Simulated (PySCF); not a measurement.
Isomers of C4H6. Isolated molecules, 0 K electronic values unless said otherwise. One relaxed conformer stands for each flexible species; it need not be the lowest. Strings in code marks are SMILES.

Level of theory: TPSSh-D3(BJ)/def2-TZVP // B3LYP-D3(BJ)/def2-TZVP (PySCF 2.14.0). Excitations are Tamm–Dancoff values on a coarser integration grid. The basis has no diffuse functions, so Rydberg states are missing or too high.

| species | HOMO (eV) | brightest of the four lowest singlets (TDA) (eV) |
|---|---|---|
| `C1[C@H]2C[C@@H]12` | -6.31 | 7.79 |
| `C1(C=C1)C` | -6.55 | 6.68 |
| `C1=CCC1` | -6.52 | 7.70 |
| `CC#CC` | [?] | – |
| `C=CC=C` (C–C–C–C torsion 180°) | -6.20 | 6.35 |
| `C(C)C#C` | -6.97 | – |
| `C(=C)=CC` | -6.57 | – |
| `C=C1CC1` | [?] | [?] |

Question: Complete the blanks.

Answer: 
- `CC#CC`, HOMO (eV): -6.46
- `C=C1CC1`, HOMO (eV): -6.76
- `C=C1CC1`, brightest of the four lowest singlets (TDA) (eV): 7.57
